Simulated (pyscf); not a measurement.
Optimised with ωB97X-D3(BJ)/def2-SVP in PySCF.

Question: Estimate by transition-state theory the rate constant of H₂N–SiH₂–Cl + H atom (H•) → H₂N–SiH₂• + hydrogen chloride (HCl) (doublet surface; Cl–Si broken, Cl–H formed) at 900 K, with ωB97M-D3(BJ)/def2-TZVP energies (ideal gas, 1 atm, RRHO with modes under 100 cm⁻¹ raised to 100, one conformer, R ln 2 for chiral ones without a mode under 150 cm⁻¹; no tunnelling).

Answer: The electronic barrier is 23.4 kcal/mol and the thermal terms add +19.1, so ΔG‡ = 42.6 kcal/mol. With k_BT/h = 1.88e+13 s⁻¹ and RT = 1.788 kcal/mol, and a volume of 1.23e-19 cm³ per molecule at 1 atm, k = 1.1e-16 cm³ molecule⁻¹ s⁻¹. Wigner's tunnelling factor for 720i cm⁻¹ would be 1.06. A shift of 1 kcal/mol in the barrier changes k by a factor 1.7. The same reactants have a lower exit, to H₂N–SiH•–Cl + H₂ (barrier +5.2 kcal/mol at ωB97M-D3(BJ)/def2-TZVP, against +23.4 kcal/mol here). Another saddle between the same species, by other bonds, lies lower (15.5 kcal/mol against 23.4 kcal/mol at ωB97M-D3(BJ)/def2-TZVP). The angle at the transferred Cl is 178°.
